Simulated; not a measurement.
Species: CS2 (charge 0, triplet). This is an excited triplet: at this geometry the singlet lies 1.06 eV lower at RI-MP2/CBS(aug-cc-pV(T+d)Z,aug-cc-pV(Q+d)Z)+[CCSD(T)-MP2]/aug-cc-pV(T+d)Z. 
Geometry from a B3LYP-D3(BJ)/def2-TZVP optimisation:
```
C
S 1 1.6250
S 1 1.6250 2 126.12
```
Charge 0, spin multiplicity 3.

Quantity: vertical singlet-triplet gap (E(singlet) - E(triplet); the singlet is one closed-shell determinant, which may describe it poorly; each state is the SCF solution reached for its spin; for the singlet the Hartree-Fock reference is unstable and T1 is 0.025), in kcal/mol. Cores are frozen in the correlated levels unless marked. Open shells are spin-unrestricted. No spin-orbit coupling. Non-relativistic. CBS(X,Y): correlation extrapolated as X^-3; Hartree-Fock from the larger set. [CCSD(T)-MP2]/basis is that difference in the basis named.

RI-MP2/CBS(aug-cc-pV(T+d)Z,aug-cc-pV(Q+d)Z)+[CCSD(T)-MP2]/aug-cc-pV(T+d)Z gives -24.4 kcal/mol.

### Question
Another calculation gave -18.0 kcal/mol. Which level was it?
(A) PBE/def2-TZVPD
(B) SVWN5/def2-TZVPD
(C) BHLYP/def2-TZVPD
(D) B3LYP/def2-TZVPD

### Answer
D, B3LYP/def2-TZVPD. The others give -9.8 (BHLYP), -26.0 (SVWN5), -22.3 (PBE) kcal/mol.
